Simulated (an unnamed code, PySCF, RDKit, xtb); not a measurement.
# Which structure has the formula C2H6S2?, part 2 of 2

Given the formula C2H6S2 and nothing else, which arrangement of the atoms is the most stable in the gas at 400 K, and what are its properties?

xtb, the unnamed code and PySCF; isolated molecules. Earlier steps stand in the parts before.

### 11 c851b at CCSD(T)/def2-SVP

File input.yaml:

```yaml
crystal:
  periodic: [false, false, false]
  atoms:
    - symbol: C
      position_ang: [1.169795, -0.635110, -1.255193]
    - symbol: C
      position_ang: [0.682781, 0.031706, 0.026279]
    - symbol: S
      position_ang: [-0.486616, 1.387103, -0.410026]
    - symbol: S
      position_ang: [-0.907078, 2.222848, 1.456964]
    - symbol: H
      position_ang: [1.868237, -1.452100, -1.014164]
    - symbol: H
      position_ang: [1.696698, 0.081948, -1.904186]
    - symbol: H
      position_ang: [0.332929, -1.064161, -1.828722]
    - symbol: H
      position_ang: [1.516308, 0.467591, 0.596697]
    - symbol: H
      position_ang: [0.157651, -0.685032, 0.676141]
    - symbol: H
      position_ang: [-1.949113, 1.422775, 1.806969]
basis:
  gaussian:
    orbitals: def2-SVP
magnetization:
  spin_polarized: false
correlation:
  method: ccsd_t
  frozen_orbitals: {C: 1, H: 0, S: 5}
```

Started as:

```console
$ dft run input.yaml --threads 2 --pin off --max-ram 4350MiB --events-out events.jsonl --progress --plain --runs-dir runs
```

Log (excerpt; [...] marks lines left out):

```text
Warning: RAYON_NUM_THREADS=2 ignored (pool sized by the plan → 2); use --threads N
Functional definition: HF
  name "HF"
[...]
927 factors; integrals over basis functions are off by at most 1.1e-3 eV
[...]
mean field -23782.13386335 eV, -873.9772993689 hartree, gradient 1.8e-6 eV, S^2 0.000000; 0 other end points of the search recorded, 0 dependent functions left out
12 core orbitals not correlated: weight in the atoms' cores, before any rotation towards them, 1.000 or more for the frozen orbitals, at most 0.000 for the correlated occupied ones
reference -23782.13386335 eV, -873.9772993689 hartree; 13, 13 occupied and 69, 69 virtual orbitals, 927 factors
second order -15.00625653 eV of doubles, -0.00000000 eV of singles
cycle   1  -16.08609749 eV  change    -1.1e0 eV  update   8.4e-2
[...]
cycle   9  -16.60767169 eV  change    9.4e-6 eV  update   1.2e-5
perturbative correction -0.50404371 eV, -0.0185232646 hartree
Total energy: -23799.24557875 eV, -874.6061433110 hartree
```

It took 3.6 s on 2 threads of Arm Neoverse V2, shared host.

### 12 The ranking

Energies in kcal/mol from c851a; G adds the thermal terms to the CCSD(T)/def2-SVP + MP2/def2-TZVPP - MP2/def2-SVP energy. The columns left of the relaxed level are at the tight-binding geometries.

| label | SMILES | spin | GFN2-xTB | HF/STO-3G | r2SCAN-D4/def2-SVP | B3LYP-D3(BJ)/def2-SVP | HF/def2-SVP | MP2/def2-SVP | CCSD(T)/def2-SVP + MP2/def2-TZVPP - MP2/def2-SVP | G | share at equilibrium | T1 |
| --- | --- | --- | --- | --- | --- | --- | --- | --- | --- | --- | --- | --- |
| c851a | CCSS | singlet | 0.0 | 0.0 | 0.0 | 0.0 | 0.0 | 0.0 | 0.0 | 0.0 | 50.8 % | 0.009 |
| c851b | CCSS | singlet | 1.3 | 0.2 | 1.2 | 1.4 | 0.4 | 1.2 | 0.6 | 0.2 | 41.5 % | 0.009 |
| c268a | CSSC | singlet | 3.0 | -3.8 | 2.2 | 2.3 | 3.2 | 3.7 | 1.3 | 1.5 | 7.6 % | 0.010 |
| c269a | SCCS | singlet | 15.1 | 8.5 | 3.1 | 3.6 | 2.4 | 0.4 | 4.6 | 4.5 | 0.2 % | 0.009 |

Lowest found: c851a, `CCSS`, a singlet of point group C1. Bond lengths: C1–C2 1.520 Å, C2–S3 1.839 Å, S3–S4 2.092 Å, C1–H5 1.101 Å, C1–H6 1.102 Å, C1–H7 1.101 Å, C2–H8 1.104 Å, C2–H9 1.101 Å, S4–H10 1.359 Å. Some angles: C1–C2–S3 114.5°, C2–S3–S4 102.5°, C1–C2–H8 111.6°, C1–C2–H9 111.8°, S3–C2–H8 102.8°, S3–C2–H9 108.2°, C2–C1–H5 110.5°, C2–C1–H6 110.6°, C2–C1–H7 111.2°, S3–S4–H10 98.8°.

```xyz
10

C     0.3060   -0.2201   -0.6288
C     0.6274    1.0790   -1.3493
S    -0.3264    1.3470   -2.8985
S    -2.2817    1.5757   -2.1918
H    -0.7483   -0.2343   -0.3111
H     0.9296   -0.3269    0.2741
H     0.4830   -1.0905   -1.2793
H     1.6735    1.1000   -1.7004
H     0.4801    1.9548   -0.6990
H    -2.6676    0.2734   -2.2241
```

### 13 Density, orbitals and dipole (PBE0/def2-TZVPD)

File input.yaml:

```yaml
crystal:
  periodic: [false, false, false]
  atoms:
    - {symbol: C, position_ang: [0.305960, -0.220076, -0.628768]}
    - {symbol: C, position_ang: [0.627441, 1.079035, -1.349275]}
    - {symbol: S, position_ang: [-0.326366, 1.346960, -2.898456]}
    - {symbol: S, position_ang: [-2.281693, 1.575656, -2.191794]}
    - {symbol: H, position_ang: [-0.748317, -0.234320, -0.311123]}
    - {symbol: H, position_ang: [0.929553, -0.326867, 0.274132]}
    - {symbol: H, position_ang: [0.482962, -1.090524, -1.279311]}
    - {symbol: H, position_ang: [1.673521, 1.099965, -1.700351]}
    - {symbol: H, position_ang: [0.480131, 1.954758, -0.698999]}
    - {symbol: H, position_ang: [-2.667577, 0.273376, -2.224107]}
basis:
  gaussian:
    orbitals: def2-TZVPD
hamiltonian:
  xc: pbe0
output: {forces: true, orbitals: {seedname: orbitals}}
```

Started as:

```console
$ dft run input.yaml --threads 2 --pin off --max-ram 4350MiB --events-out events.jsonl --progress --plain --runs-dir runs
```

Log (excerpt; [...] marks lines left out):

```text
Warning: RAYON_NUM_THREADS=2 ignored (pool sized by the plan → 2); use --threads N
Functional definition: PBE0
  name "PBE0"
[...]
1284 factors; their error is unknown
[...]
mean field -23834.24670254 eV, -875.8924108856 hartree, gradient 3.8e-5 eV, S^2 0.000000; 0 other end points of the search recorded, 0 dependent functions left out
[...]
reference -23834.24675238 eV, -875.8924127174 hartree; 25, 25 occupied and 195, 195 virtual orbitals, 1284 factors
Total energy: -23834.24675238 eV, -875.8924127174 hartree
Atom 0 at     0.305960    -0.220076    -0.628768 Å, force    -0.041420    -0.051386    -0.022013 eV/Å
Atom 1 at     0.627441     1.079035    -1.349275 Å, force    -0.021480     0.083387    -0.129059 eV/Å
Atom 2 at    -0.326366     1.346960    -2.898456 Å, force    -0.540731    -0.005356     0.727439 eV/Å
Atom 3 at    -2.281693     1.575656    -2.191794 Å, force     0.668339    -0.344926    -0.302470 eV/Å
Atom 4 at    -0.748317    -0.234320    -0.311123 Å, force     0.289600     0.003714    -0.079662 eV/Å
Atom 5 at     0.929553    -0.326867     0.274132 Å, force    -0.155412     0.047836    -0.250037 eV/Å
Atom 6 at     0.482962    -1.090524    -1.279311 Å, force    -0.040377     0.243709     0.179819 eV/Å
Atom 7 at     1.673521     1.099965    -1.700351 Å, force    -0.265607    -0.016231     0.076051 eV/Å
Atom 8 at     0.480131     1.954758    -0.698999 Å, force     0.016072    -0.238618    -0.198767 eV/Å
Atom 9 at    -2.667577     0.273376    -2.224107 Å, force     0.091016     0.277870    -0.001300 eV/Å
Dipole moment:     0.177331    -0.231417     0.284581 e Å
```

Run time: 6.3 s. Hardware: 2 threads of Arm Neoverse V2, shared host; peak memory 0.59 GiB.

### 14 Frequencies after a tight-binding relaxation (GFN2-xTB)

File start.xyz:

```xyz
10
c851a
C      0.305960    -0.220076    -0.628768
C      0.627441     1.079035    -1.349275
S     -0.326366     1.346960    -2.898456
S     -2.281693     1.575656    -2.191794
H     -0.748317    -0.234320    -0.311123
H      0.929553    -0.326867     0.274132
H      0.482962    -1.090524    -1.279311
H      1.673521     1.099965    -1.700351
H      0.480131     1.954758    -0.698999
H     -2.667577     0.273376    -2.224107
```

Started as:

```console
$ xtb start.xyz --gfn 2 --ohess tight
```

Log (excerpt; [...] marks lines left out):

```text
* xtb version 6.7.1
[...]
          :  # basis functions                  34          :
[...]
          :  # electrons                        26          :
[...]
          :  Hamiltonian                  GFN2-xTB          :
[...]
          :  net charge                          0          :
          :  unpaired electrons                  0          :
[...]
   *** convergence criteria satisfied after 11 iterations ***
[...]
   *** GEOMETRY OPTIMIZATION CONVERGED AFTER 9 ITERATIONS ***
[...]
   *** convergence criteria satisfied after 3 iterations ***
[...]
         ::                     SUMMARY                     ::
         :::::::::::::::::::::::::::::::::::::::::::::::::::::
         :: total energy             -13.842344022863 Eh    ::
         :: gradient norm              0.000109952481 Eh/a0 ::
         :: HOMO-LUMO gap              3.447997552103 eV    ::
         ::.................................................::
         :: SCC energy               -13.963843978661 Eh    ::
         :: -> isotropic ES            0.004613220369 Eh    ::
         :: -> anisotropic ES          0.000887413838 Eh    ::
         :: -> anisotropic XC          0.010744672687 Eh    ::
         :: -> dispersion             -0.006280347990 Eh    ::
         :: repulsion energy           0.121499955798 Eh    ::
         :: add. restraining           0.000000000000 Eh    ::
         :: total charge               0.000000000000 e     ::
         :::::::::::::::::::::::::::::::::::::::::::::::::::::
[...]
        13        2.0000           -0.3799655             -10.3394 (HOMO)
        14                         -0.2532540              -6.8914 (LUMO)
[...]
molecular dipole:
                 x           y           z       tot (Debye)
 q only:        0.245      -0.551       0.462
   full:        0.405      -0.665       0.632       2.549
molecular quadrupole (traceless):
[...]
          | TOTAL ENERGY              -13.842344022864 Eh   |
          | TOTAL ENTHALPY            -13.760744063999 Eh   |
          | TOTAL FREE ENERGY         -13.798028756738 Eh   |
          | GRADIENT NORM               0.000109936316 Eh/α |
[...]
```

### 15 Electronic excitations (TD-CAM-B3LYP/def2-SVPD)

An in-house driver calls PySCF's response routines at TD-CAM-B3LYP/def2-SVPD; it has no typed input.

Log:

```text
coarse grid: 9144 points
cycle   1  E = -875.7767588344  dE =  1.661e-01  |g| = 2.163e-01  |ddm| = 3.637e+00
cycle   2  E = -875.7898303102  dE = -1.307e-02  |g| = 1.296e-01  |ddm| = 5.580e-01
cycle   3  E = -875.7942866320  dE = -4.456e-03  |g| = 2.575e-02  |ddm| = 2.177e-01
cycle   4  E = -875.7944671193  dE = -1.805e-04  |g| = 8.796e-03  |ddm| = 4.956e-02
cycle   5  E = -875.7944897677  dE = -2.265e-05  |g| = 2.106e-03  |ddm| = 1.847e-02
cycle   6  E = -875.7944912618  dE = -1.494e-06  |g| = 7.738e-04  |ddm| = 4.427e-03
final grid: 78144 points
cycle   7  E = -875.8815832374  dE = -1.416e-05  |g| = 2.771e-03  |ddm| = 3.413e-02
cycle   8  E = -875.8815831830  dE =  5.433e-08  |g| = 2.837e-03  |ddm| = 8.083e-03
cycle   9  E = -875.8815853202  dE = -2.137e-06  |g| = 1.686e-04  |ddm| = 3.570e-03
cycle  10  E = -875.8815853273  dE = -7.132e-09  |g| = 9.837e-05  |ddm| = 4.449e-04
cycle  11  E = -875.8815853300  dE = -2.628e-09  |g| = 1.184e-05  |ddm| = 1.621e-04
cycle  12  E = -875.8815853300  dE = -7.140e-11  |g| = 4.159e-06  |ddm| = 3.228e-05
converged SCF energy = -875.8815853300

Static polarisability (au): isotropic 69.309, principal 57.632 66.907 83.388

Singlet excitations
state   eV       nm        f      main configurations
  1   4.4849    276.4   0.00418   H->L 0.92
  2   4.8257    256.9   0.00755   H-1->L 0.90
  3   6.0866    203.7   0.01418   H-1->L+1 0.73
  4   6.2169    199.4   0.00762   H->L+1 0.80
  5   6.4438    192.4   0.00084   H->L+2 0.44, H->L+3 0.28, H->L+5 0.09
  6   7.0521    175.8   0.02148   H->L+3 0.55, H->L+2 0.35
  7   7.2288    171.5   0.04750   H-2->L 0.42, H-1->L+3 0.22, H-1->L+2 0.19
  8   7.5047    165.2   0.15067   H-2->L 0.25, H-1->L+2 0.24, H-1->L+3 0.10

Triplet excitations (Tamm-Dancoff, eV): 3.7968 4.1497 5.6307
```

The roots found:

| excited state | energy (eV) | strength |
| --- | --- | --- |
| 1 | 4.485 | 0.0042 |
| 2 | 4.826 | 0.0076 |
| 3 | 6.087 | 0.0142 |
| 4 | 6.217 | 0.0076 |
| 5 | 6.444 | 0.0008 |
| 6 | 7.052 | 0.0215 |
| 7 | 7.229 | 0.0475 |
| 8 | 7.505 | 0.1507 |

### 16 NMR shieldings (GIAO PBE0/pcSseg-1)

An in-house driver calls PySCF's response routines at GIAO PBE0/pcSseg-1; it has no typed input.

Log:

```text
coarse grid: 9144 points
cycle   1  E = -875.7389028410  dE =  1.624e-01  |g| = 2.523e-01  |ddm| = 2.791e+00
cycle   2  E = -875.7422347198  dE = -3.332e-03  |g| = 2.396e-01  |ddm| = 4.673e-01
cycle   3  E = -875.7571822474  dE = -1.495e-02  |g| = 3.471e-02  |ddm| = 2.105e-01
cycle   4  E = -875.7574591507  dE = -2.769e-04  |g| = 1.532e-02  |ddm| = 5.710e-02
cycle   5  E = -875.7575189184  dE = -5.977e-05  |g| = 3.561e-03  |ddm| = 1.901e-02
cycle   6  E = -875.7575218053  dE = -2.887e-06  |g| = 9.528e-04  |ddm| = 3.456e-03
final grid: 78144 points
cycle   7  E = -875.7854807674  dE = -1.701e-05  |g| = 7.032e-03  |ddm| = 2.149e-02
cycle   8  E = -875.7854729229  dE =  7.845e-06  |g| = 8.814e-03  |ddm| = 1.453e-02
cycle   9  E = -875.7854928357  dE = -1.991e-05  |g| = 7.238e-04  |ddm| = 8.581e-03
cycle  10  E = -875.7854929631  dE = -1.274e-07  |g| = 1.379e-04  |ddm| = 8.032e-04
cycle  11  E = -875.7854929674  dE = -4.245e-09  |g| = 3.659e-05  |ddm| = 1.312e-04
cycle  12  E = -875.7854929677  dE = -3.095e-10  |g| = 9.768e-06  |ddm| = 4.764e-05
converged SCF energy = -875.7854929677

GIAO shielding tensors (ppm)
atom      isotropic    diamagn.    paramagn.     s11        s22        s33       span
  0 C      169.325     249.246     -79.921    149.886    172.631    185.458     35.572
  1 C      144.564     246.475    -101.911    130.455    133.748    169.490     39.035
  2 S      421.521    1052.897    -631.376    243.448    402.400    618.714    375.266
  3 S      537.748    1054.131    -516.383    386.380    482.319    744.547    358.167
  4 H       29.667      31.244      -1.577     24.844     30.545     33.612      8.768
  5 H       29.968      30.890      -0.922     25.187     26.967     37.751     12.564
  6 H       30.400      30.154       0.246     26.491     28.019     36.691     10.200
  7 H       29.027      28.381       0.646     23.365     27.321     36.396     13.031
  8 H       28.726      29.076      -0.350     22.894     28.367     34.918     12.023
  9 H       27.891      28.398      -0.507     20.037     25.840     37.797     17.759
```

Isotropic shieldings, averaged over atoms that the bond graph makes equivalent (absolute, not shifts):

| atoms | shielding (ppm) |
| --- | --- |
| C1 | 169.3 |
| C2 | 144.6 |
| S3 | 421.5 |
| S4 | 537.7 |
| H5, H6, H7 | 30.01 |
| H8, H9 | 28.88 |
| H10 | 27.89 |

### 17 The cation at the same geometry (PBE0/def2-TZVPD)

input.yaml, as its differences from that of step 13:

```diff
@@ -14,6 +14,5 @@
 basis:
-  gaussian:
-    orbitals: def2-TZVPD
-hamiltonian:
-  xc: pbe0
-output: {forces: true, orbitals: {seedname: orbitals}}
+  gaussian: {orbitals: def2-TZVPD}
+total_charge: 1
+magnetization: {spin_polarized: true, initial_magnetization: 1}
+hamiltonian: {xc: pbe0}
```

Started as:

```console
$ dft run input.yaml --threads 2 --pin off --max-ram 4350MiB --events-out events.jsonl --progress --plain --runs-dir runs
```

Log:

```text
Warning: RAYON_NUM_THREADS=2 ignored (pool sized by the plan → 2); use --threads N
[... 2 set-up lines as earlier in the session ...]
  parameter a = 0.25
  parameter kappa = 0.804
  parameter beta = 0.06672455060314922
  exchange = (1 - a)*pbe_x(kappa = kappa, mu = beta*pi^2/3) + a*exact_x
  correlation = pbe_c(beta = beta)
1284 factors; their error is unknown
mean field evaluation 1: about -23812.3117 eV, gradient 5.2e1 eV
mean field evaluation 2: about -23760.8223 eV, gradient 9.5e1 eV
mean field evaluation 4: about -23824.9156 eV, gradient 6.3e0 eV
mean field evaluation 8: about -23825.1293 eV, gradient 4.2e-1 eV
mean field evaluation 16: about -23825.1864 eV, gradient 2.8e-2 eV
mean field evaluation 32: about -23825.1864 eV, gradient 1.5e-5 eV
mean field -23825.18644436 eV, -875.5594525388 hartree, gradient 1.5e-5 eV, S^2 0.756286; 2 other end points of the search recorded, 0 dependent functions left out
reference -23825.18648148 eV, -875.5594539029 hartree; 25, 24 occupied and 195, 196 virtual orbitals, 1284 factors
Total energy: -23825.18648148 eV, -875.5594539029 hartree
```

It took 14 s on 2 threads of Arm Neoverse V2, shared host; peak memory 0.76 GiB.

Difference from the parent: 9.06 eV.

### 18 The anion at the same geometry (PBE0/def2-TZVPD)

input.yaml, as its differences from that of step 17:

```diff
@@ -14,5 +14,11 @@
 basis:
-  gaussian: {orbitals: def2-TZVPD}
-total_charge: 1
-magnetization: {spin_polarized: true, initial_magnetization: 1}
-hamiltonian: {xc: pbe0}
+  gaussian:
+    orbitals: def2-TZVPD
+total_charge: -1
+magnetization:
+  spin_polarized: true
+  initial_magnetization: 1
+hamiltonian:
+  xc: pbe0
+scf:
+  lower_state_search: "off"
```

Started as:

```console
$ dft run input.yaml --threads 2 --pin off --max-ram 4350MiB --events-out events.jsonl --progress --plain --runs-dir runs
```

Log (excerpt; [...] marks lines left out):

```text
Warning: RAYON_NUM_THREADS=2 ignored (pool sized by the plan → 2); use --threads N
[... 2 set-up lines as earlier in the session ...]
[...]
1284 factors; their error is unknown
[...]
mean field -23833.79382651 eV, -875.8757679987 hartree, gradient 6.7e-6 eV, S^2 0.751576; 0 other end points of the search recorded, 0 dependent functions left out
reference -23833.79386896 eV, -875.8757695587 hartree; 26, 25 occupied and 194, 195 virtual orbitals, 1284 factors
Total energy: -23833.79386896 eV, -875.8757695587 hartree
Checks for a lower state left out: stability, starts, cluster_reference, orbital_swaps, neighbouring_geometries, increment
```

It took 6 s on 2 threads of Arm Neoverse V2, shared host; peak memory 0.66 GiB.

Parent less the species with the added electron: -0.45 eV. The extra electron isn't bound at this geometry, so the number measures the basis, not the molecule.

### 19 The triplet at the same geometry (PBE0/def2-TZVPD)

input.yaml, as its differences from that of step 18:

```diff
@@ -16,9 +16,6 @@
     orbitals: def2-TZVPD
-total_charge: -1
 magnetization:
   spin_polarized: true
-  initial_magnetization: 1
+  initial_magnetization: 2
 hamiltonian:
   xc: pbe0
-scf:
-  lower_state_search: "off"
```

Started as:

```console
$ dft run input.yaml --threads 2 --pin off --max-ram 4350MiB --events-out events.jsonl --progress --plain --runs-dir runs
```

Log (excerpt; [...] marks lines left out):

```text
Warning: RAYON_NUM_THREADS=2 ignored (pool sized by the plan → 2); use --threads N
[... 7 set-up lines as earlier in the session ...]
1284 factors; their error is unknown
mean field evaluation 1: about -23823.4097 eV, gradient 3.8e1 eV
mean field evaluation 2: about -23811.2013 eV, gradient 5.9e1 eV
mean field evaluation 4: about -23830.3799 eV, gradient 3.5e0 eV
mean field evaluation 8: about -23830.4473 eV, gradient 8.9e-2 eV
mean field evaluation 16: about -23830.4850 eV, gradient 4.1e-3 eV
mean field evaluation 32: about -23830.4850 eV, gradient 1.4e-5 eV
mean field -23830.48498959 eV, -875.7541704845 hartree, gradient 1.4e-5 eV, S^2 2.009617; 2 other end points of the search recorded, 0 dependent functions left out
reference -23830.48504658 eV, -875.7541725790 hartree; 26, 24 occupied and 194, 196 virtual orbitals, 1284 factors
Total energy: -23830.48504658 eV, -875.7541725790 hartree
```

Wall time 21 s (2 threads of Arm Neoverse V2, shared host); peak memory 1 GiB.

It lies 3.76 eV above the singlet.

### 20 Results

This closing draws on all 2 parts.

```
                                                        quantity                                                                     value
                                          lowest structure found                                                         CCSS, singlet, C1
                                                   next finalist                                   CCSS, singlet, 0.2 kcal/mol higher in G
                       share at equilibrium, among the finalists                                                                    50.8 %
                                                          funnel  40 starts, 34 minima at GFN2-xTB, 15 screening runs, 6 relaxed, 4 ranked
harmonic wavenumbers, lowest and highest (B3LYP-D3(BJ)/def2-SVP)                                                         102 and 3129 cm⁻¹
                             rotational constants, same geometry                                             0.2377, 0.09469, 0.07437 cm⁻¹
                                 dipole moment (PBE0/def2-TZVPD)                                                                    1.96 D
                                   HOMO energy (PBE0/def2-TZVPD)                                                                  -6.99 eV
                                   LUMO energy (PBE0/def2-TZVPD)                                                                  -0.99 eV
                                 HOMO–LUMO gap (PBE0/def2-TZVPD)                                                                   6.00 eV
                      lowest excitation (TD-CAM-B3LYP/def2-SVPD)                                                       4.48 eV (f = 0.004)
                    strongest of the states computed, same level                                                       7.50 eV (f = 0.151)
             lowest triplet excitation, same level, Tamm-Dancoff                                                                   3.80 eV
                                      vertical ionisation energy                                                                   9.06 eV
                                      vertical electron affinity                        -0.45 eV (unbound: the value depends on the basis)
                                   vertical triplet less singlet                                                                  +3.76 eV
```

`CCSS` comes out lowest. The next finalist is drawn with the same bonds. At 0.2 kcal/mol the two aren't resolved. GFN2-xTB, r2SCAN-D4/def2-SVP, B3LYP-D3(BJ)/def2-SVP, HF/def2-SVP and MP2/def2-SVP already put its bonding pattern lowest among the structures in one piece; HF/STO-3G favours the singlet CSSC. 3 minima inside the window were never screened. Lowest found is not proven lowest: the search is finite, and each finalist counts with one conformer. Patterns outside the rules of the enumeration were met only by chance.
